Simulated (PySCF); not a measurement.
Isomers of C4H4O2, one GFN2-xTB conformer each. Single-point energies are computed at PBE0/pcSseg-1 (PySCF, gas phase, no added dispersion term), electronic only.

| SMILES | GFN2-xTB relative energy (kcal/mol) |
| --- | --- |
| O=C1C=CCO1 | 2.9 |
| C=C(C=O)C=O | 46.2 |
| O=C1CC=CO1 | 0.0 |
| C1=COC=CO1 | 28.4 |
| C#CC(=O)OC | 41.4 |

Conformers: `[CH2:1]=[C:2]([CH:3]=[O:4])[CH:5]=[O:6]` with C1–C2–C3–O4 0°, C1–C2–C5–O6 180°; `[CH:1]#[C:2][C:3](=[O:4])[O:5][CH3:6]` with C2–C3–O5–C6 180°.

**Question.** What does PBE0/pcSseg-1 give for the same structures?

**Answer.** 
```tsv
SMILES	PBE0/pcSseg-1 E (Eh)	PBE0/pcSseg-1 (kcal/mol)	GFN2-xTB (kcal/mol)	point group
O=C1C=CCO1	-304.89523	0.0	2.9	Cs
O=C1CC=CO1	-304.89131	2.5	0.0	Cs
C=C(C=O)C=O	-304.85627	24.4	46.2	Cs
C#CC(=O)OC	-304.82675	43.0	41.4	Cs
C1=COC=CO1	-304.82310	45.3	28.4	D2h
```

GFN2-xTB puts O=C1CC=CO1 lowest instead; measured from each level's own lowest isomer, the values differ by up to 21.8 kcal/mol (C=C(C=O)C=O: 46.2 against 24.4). As drawn, the lowest has a C=O bond and a C(=O)–O unit, which the highest lacks. Neighbours under 2.5 kcal/mol apart (O=C1C=CCO1 and O=C1CC=CO1; C#CC(=O)OC and C1=COC=CO1) can change places with a better method, another conformer or zero-point energy.

**Question.** Which frontier levels, dipoles and rotational constants go with these structures?

**Answer.** 
```
     SMILES  HOMO (eV, PBE0/pcSseg-1)  LUMO (eV)  dipole (D)     A, B, C (MHz)
 O=C1C=CCO1                     -8.01      -1.40        5.09  8343, 3926, 2715
 O=C1CC=CO1                     -7.38      -0.56        3.99  8409, 3931, 2724
C=C(C=O)C=O                     -7.51      -2.82        3.30  6518, 2846, 1981
 C#CC(=O)OC                     -8.33      -1.32        1.85  9683, 2448, 1978
 C1=COC=CO1                     -5.58      -0.15        0.00  6312, 5406, 2912
```

Time and hardware: 5 timed runs behind this (PBE0/pcSseg-1 NMR shielding; inputs of 10 atoms) took 7.7 to 10 s of wall time each (median 8.2 s), on one thread of Arm Neoverse V1 (where recorded). Some hosts were shared, so the times are rough.
